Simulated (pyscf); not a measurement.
Four-centre exchange: HO–Al(Cl)–Cl (SMILES [OH][Al]([Cl])[Cl]) + HCl (SMILES Cl) -> HO–Al(Cl)–Cl (SMILES [OH][Al]([Cl])[Cl]) + HCl (SMILES Cl)

Gas phase, singlet surface, charge 0. Bonds broken: Al2–Cl6, Cl3–H7. Bonds formed: Al2–Cl3, Cl6–H7. Structures and frequencies: ωB97X-D3(BJ)/def2-SVP in PySCF. MP2 and CC: frozen core, UHF for open shells. ΔMP2 is the change of the MP2 total energy from the triple- to the quadruple-zeta basis.

Transition state (Å):

```xyz
7

O      0.7325     1.0279    -0.0039
Al    -0.3185    -0.2336    -0.4020
Cl    -2.3535     0.0872     0.5696
Cl    -0.5217    -1.0203    -2.3292
H      1.3201     1.5166    -0.5817
Cl    -0.1920    -1.8933     1.1525
H     -1.5329    -1.0835     1.2136
```

One imaginary mode, 666i cm⁻¹; descent along it reached the two sides named, in the forms told below.

```json
[
 {"bond": "Al2–Cl6", "change": "breaks", "reactant side (Å)": "2.116", "saddle": "2.278", "product side": "2.539"},
 {"bond": "Cl3–H7", "change": "breaks", "reactant side (Å)": "1.295", "saddle": "1.568", "product side": "2.580"},
 {"bond": "Al2–Cl3", "change": "forms", "reactant side (Å)": "2.538", "saddle": "2.278", "product side": "2.116"},
 {"bond": "Cl6–H7", "change": "forms", "reactant side (Å)": "2.577", "saddle": "1.568", "product side": "1.295"}
]
```

Electronic energies relative to the separated reactants (kJ/mol):

```tsv
level	barrier	reaction energy	reverse barrier
ωB97X-D3(BJ)/def2-TZVP	-12.6	0.0	-12.6
PBE/def2-TZVP	-19.2	0.0	-19.2
r²SCAN/def2-TZVP	-19.9	0.0	-19.9
B3LYP-D3(BJ)/def2-TZVP	-6.4	0.0	-6.4
PBE0-D3(BJ)/def2-TZVP	-18.0	0.0	-18.0
M06-2X/def2-TZVP	-5.5	0.0	-5.5
ωB97M-D3(BJ)/def2-TZVP	0.6	0.0	0.6
HF/def2-TZVP	65.8	0.0	65.8
MP2/def2-QZVPP	-5.9	0.0	-5.9
CCSD/def2-TZVPP	18.5	0.0	18.5
CCSD(T)/def2-TZVPP	7.2	0.0	7.2
CCSD(T)/def2-TZVPP + ΔMP2(QZVPP)	4.5	0.0	4.5
```

With CCSD(T)/def2-TZVPP + ΔMP2(QZVPP) energies and thermal terms (ideal gas, 1 atm, RRHO with modes under 100 cm⁻¹ raised to 100, one conformer, R ln 2 for chiral ones without a mode under 150 cm⁻¹), in kJ/mol:

| T (K) | ΔH‡ | ΔG‡ | ΔH | ΔG |
|---|---|---|---|---|
| 298 | -2.2 | 40.6 | 0.0 | 0.0 |
| 600 | -1.5 | 83.7 | 0.0 | 0.0 |
| 900 | 0.6 | 125.9 | 0.0 | 0.0 |
| 1200 | 2.9 | 167.4 | 0.0 | 0.0 |

On the reactant side the descent ends in an adduct with a Al–Cl contact, 45.0 kJ/mol under the separated species and 32.4 kJ/mol under the saddle at ωB97X-D3(BJ)/def2-TZVP. On the product side the descent ends in an adduct with a Al–Cl contact, 45.0 kJ/mol under the separated species and 32.4 kJ/mol under the saddle at ωB97X-D3(BJ)/def2-TZVP. At ωB97X-D3(BJ)/def2-TZVP, PBE, r²SCAN, B3LYP-D3(BJ), PBE0-D3(BJ), M06-2X, MP2 the saddle lies under the separated reactants, which points to a path from their complex (located at ωB97X-D3(BJ) alone). At ωB97X-D3(BJ)/def2-TZVP, PBE, r²SCAN, B3LYP-D3(BJ), PBE0-D3(BJ), M06-2X, MP2 the saddle lies under the separated products, which points to a path from their complex (located at ωB97X-D3(BJ) alone). What is counted as formed (Al–Cl) is already present as a longer contact in the reactant adduct; forming that adduct is a step of its own. What is counted as broken (Al–Cl) persists as a longer contact in the product adduct; parting that adduct is a step of its own. One saddle was located; it need not be the lowest between these sides. The CCSD(T) − MP2 part came from the unnamed code, without density fitting, on the same reference.
